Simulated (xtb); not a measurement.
# [O2]− (superoxide) at GFN1-xTB

Aim: the vertical doublet–quartet gap of [O2]− (superoxide) at GFN1-xTB, from 2 runs. 

The calculation is run with xtb 6.7.1.

1 further run of the same task is left out (set aside as unsound or not needed).

**1. The molecule**

[O2]− has 2 atoms, charge -1, and is taken as a doublet. As SMILES, `[O][O-]`. Geometry: relaxed at GFN2-xTB.

Bond lengths: O1–O2 1.341 Å.

**2. Energy and forces at GFN1-xTB**

.CHRG

```
-1
```

.UHF

```
1
```

mol.xyz

```xyz
2
O2
O      0.000000     0.000000     0.000000
O      0.000000     0.000000     1.341480
```

Started as:

```console
$ xtb mol.xyz --json --gfn 1 --grad -P 1 > xtb.out 2> xtb.err
```

Standard output, shortened:

```text
* xtb version 6.7.1
[...]
          :  # basis functions                   8          :
[...]
          :  # electrons                        13          :
[...]
          :  Hamiltonian                  GFN1-xTB          :
[...]
          :  net charge                         -1          :
          :  unpaired electrons                  1          :
[...]
   *** convergence criteria satisfied after 4 iterations ***
[...]
         ::                     SUMMARY                     ::
         :::::::::::::::::::::::::::::::::::::::::::::::::::::
         :: total energy              -9.417521017336 Eh    ::
         :: gradient norm              0.028701382753 Eh/a0 ::
         :: HOMO-LUMO gap             12.097700228037 eV    ::
         ::.................................................::
         :: SCC energy                -9.420657646132 Eh    ::
         :: -> electrostatic           0.236192616312 Eh    ::
         :: repulsion energy           0.003236149582 Eh    ::
         :: dispersion energy         -0.000099520786 Eh    ::
         :: halogen bond corr.         0.000000000000 Eh    ::
         :: add. restraining           0.000000000000 Eh    ::
         :: total charge              -1.000000000000 e     ::
         :::::::::::::::::::::::::::::::::::::::::::::::::::::
[...]
         7        1.5000           -0.0873801              -2.3777 (HOMO)
         8                          0.3572022               9.7200 (LUMO)
[...]
     #   Z sym  total        # sym  WBO       # sym  WBO       # sym  WBO
 ---------------------------------------------------------------------------
     1   8 O    1.250 --     2 O    1.250
     2   8 O    1.250 --     1 O    1.250
 ---------------------------------------------------------------------------
[...]
          | TOTAL ENERGY               -9.417521017336 Eh   |
          | GRADIENT NORM               0.028701382753 Eh/α |
          | HOMO-LUMO GAP              12.097700228037 eV   |
           -------------------------------------------------
[...]
```

Standard error:

```text
normal termination of xtb
```

It took 0.074 s on 1 thread of AMD EPYC 7R43 (Zen 3), shared host.

**3. The quartet**

mol.xyz

```xyz
2
start
O      0.00000000     0.00000000     0.00000000
O      0.00000000     0.00000000     1.34148000
```

Started as:

```console
$ xtb mol.xyz --chrg -1 -u 3 --grad --json --gfn1 --parallel 1 | tee run.log
```

Standard output, shortened:

```text
* xtb version 6.7.1
[...]
[WARNING] Please study the warnings concerning your input carefully
-1- prog_main_parseArguments: The use of '--gfn1' is discouraged, please use '--gfn 1' next time
########################################################################
[...]
          :  # basis functions                   8          :
[...]
          :  # electrons                        13          :
[...]
          :  Hamiltonian                  GFN1-xTB          :
[...]
          :  net charge                         -1          :
          :  unpaired electrons                  3          :
[...]
   *** convergence criteria satisfied after 4 iterations ***
[...]
         ::                     SUMMARY                     ::
         :::::::::::::::::::::::::::::::::::::::::::::::::::::
         :: total energy              -8.971618754891 Eh    ::
         :: gradient norm              1.158485994750 Eh/a0 ::
         :: HOMO-LUMO gap              0.000000000000 eV    ::
         ::.................................................::
         :: SCC energy                -8.974755383686 Eh    ::
         :: -> electrostatic           0.235073777237 Eh    ::
         :: repulsion energy           0.003236149582 Eh    ::
         :: dispersion energy         -0.000099520786 Eh    ::
         :: halogen bond corr.         0.000000000000 Eh    ::
         :: add. restraining           0.000000000000 Eh    ::
         :: total charge              -1.000000000000 e     ::
         :::::::::::::::::::::::::::::::::::::::::::::::::::::
[...]
         8        1.0000            0.3560980               9.6899 (HOMO)
      -------------------------------------------------------------
[...]
     #   Z sym  total        # sym  WBO       # sym  WBO       # sym  WBO
 ---------------------------------------------------------------------------
     1   8 O    1.500 --     2 O    1.500
     2   8 O    1.500 --     1 O    1.500
 ---------------------------------------------------------------------------
[...]
          | TOTAL ENERGY               -8.971618754891 Eh   |
          | GRADIENT NORM               1.158485994750 Eh/α |
          | HOMO-LUMO GAP              -9.689919126979 eV   |
           -------------------------------------------------
[...]
```

Standard error:

```text
normal termination of xtb
```

It took 0.066 s on 1 thread of AMD EPYC 7R43 (Zen 3), shared host.

**4. What came out**

At GFN1-xTB:

```
                                        quantity         value
                           doublet: total energy   -9.41752 Eh
            doublet: HOMO energy (partly filled)      -2.38 eV
                            doublet: LUMO energy       9.72 eV
                      doublet: dispersion energy  -0.26 kJ/mol
               doublet: largest force on an atom    1.044 eV/Å
                           quartet: total energy   -8.97162 Eh
            quartet: HOMO energy (partly filled)       9.69 eV
                      quartet: dispersion energy  -0.26 kJ/mol
               quartet: largest force on an atom   42.124 eV/Å
vertical energy of the quartet above the doublet     12.134 eV
```

What this shows: The method runs without spin polarisation, so open shells lack the exchange term that lowers high spin: such gaps come out too high and can have the wrong sign. The largest force (doublet) is 1.04 eV/Å: the shape isn't a stationary point for this species at this level. At this shape the quartet lies 12.13 eV (1171 kJ/mol) above the doublet. For an anion a state so high probably lies above electron detachment. The HOMO (quartet) lies at positive energy, 9.69 eV: the electron is unbound at this level or held by a compact basis; values depend on the basis.
